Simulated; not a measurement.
Basis-set extrapolation for C$_{3}$HNO, SMILES `N#CC=C=O` (PBE0-D4/def2-TZVP geometry, frozen core, the Gaussian-basis code of the program). Multiplicity 1, RHF reference.

|  | def2-TZVPP | def2-QZVPP |
| --- | --- | --- |
| HF | -243.551228 | -243.561086 |
| MP2 correlation | -0.856158 | -0.915262 |
| CCSD(T) correlation | -0.902172 | not run |

Energies in hartree. Use E(X) = E(∞) + A·exp(−7.88·√X) for Hartree–Fock and E(X) = E(∞) + B·X^(−2.97) for correlation, with X = 3 and 4, and add CCSD(T) minus MP2 of the smaller set to the MP2 limit.

Q: What is the CCSD(T) energy at the basis-set limit?

A: HF limit: -243.561086 + (-0.009858) × 0.13774 = -243.56244. MP2 limit: -0.915262 + (-0.059104) × 0.74074 = -0.95904. Higher-order term: -0.902172 − (-0.856158) = -0.04601. Total: -244.56749 hartree, 71.6 kcal/mol below CCSD(T)/def2-TZVPP.

Wall times of runs on this molecule (6 atoms): PBE0-D4/def2-TZVPP single point, 1 s; PBE0-D4/def2-TZVP vibrational analysis, 32 s. They ran on 4 threads of Arm Neoverse V1. The hosts were shared, and the program was a development build.
